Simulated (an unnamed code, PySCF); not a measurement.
System: C3H6O, charge 0, singlet. C3H6O (SMILES CC(C)=O).
B3LYP-D3(BJ)/def2-TZVP minimum from the unnamed code:
```xyz
10

O      0.0064     0.0008     1.3943
C      0.0009     0.0001     0.1856
C     -0.0052     1.2854    -0.6124
C     -0.0004    -1.2861    -0.6109
H      0.0027     2.1413     0.0581
H     -0.0022    -2.1412     0.0607
H     -0.8899     1.3263    -1.2530
H      0.8653     1.3241    -1.2721
H      0.8783    -1.3278    -1.2596
H     -0.8769    -1.3256    -1.2626
```
Charge 0, spin multiplicity 1.

Total energies in hartree (unnamed code). UHF or UKS for unpaired electrons; spin-orbit terms are left out. Cores are frozen in correlated methods. No relativity. Where a partner has so few electrons that a lower coupled-cluster level is exact, that level stands in.

| species | HF/cc-pVTZ | CCSD(T)/cc-pVTZ | HF/cc-pVQZ | CCSD(T)/cc-pVQZ | CCSD(T)/cc-pVDZ | CCSDT(Q)/cc-pVDZ |
|---|---|---|---|---|---|---|
| 1: C3H6O (SMILES CC(C)=O) | -192.03408 | -192.83646 | -192.04789 | -192.89543 | -192.63669 | -192.63907 |
| 2: O (triplet) | -74.81176 | -74.97396 | -74.81729 | -74.99357 | -74.90995 | -74.91013 |
| 3: C (triplet) | -37.69157 | -37.78076 | -37.69331 | -37.78654 | -37.76038 | -37.76071 |
| 4: H (doublet) | -0.49981 | -0.49981 | -0.49995 | -0.49995 | -0.49928 | -0.49928 |

Work out the enthalpy of formation at 298 K (by atomisation, with ideal-gas terms from PySCF's Hessian at B3LYP-D3(BJ)/def2-TZVP and the atoms' measured values of the G2/97 table; no spin-orbit terms) in kJ/mol: take Hartree-Fock from cc-pVQZ, extrapolate the CCSD(T) correlation energy as X^-3 (X = 3, 4), and add CCSDT(Q) - CCSD(T) in cc-pVDZ. The further terms named in the bracket sum to +1.47747 hartree. 1 hartree = 2625.5 kJ/mol.


Species 1: correlation (64·(-0.84754) - 27·(-0.80238))/37 = -0.88049; step -0.00238; E1 = -192.04789 + (-0.88049) + (-0.00238) = -192.93076
Species 2: correlation (64·(-0.17628) - 27·(-0.16220))/37 = -0.18655; step -0.00018; E2 = -74.81729 + (-0.18655) + (-0.00018) = -75.00402
Species 3: correlation (64·(-0.09323) - 27·(-0.08919))/37 = -0.09618; step -0.00033; E3 = -37.69331 + (-0.09618) + (-0.00033) = -37.78982
Species 4: correlation (64·(0.00000) - 27·(0.00000))/37 = 0.00000; step +0.00000; E4 = -0.49995 + (0.00000) + (+0.00000) = -0.49995
+1·E1 -1·E2 -3·E3 -6·E4 +1.47747 = -0.08011 hartree = -210.3 kJ/mol. Measured: -51.6 kcal/mol, -216.1 kJ/mol (Active Thermochemical Tables 1.112 (ions: stationary electron), as tabulated in the package chemicals); atomic spin-orbit terms, which the calculations lack, would raise the computed values. The composite differs from it by +5.7 kJ/mol; core, relativistic and spin-orbit terms are not in it.
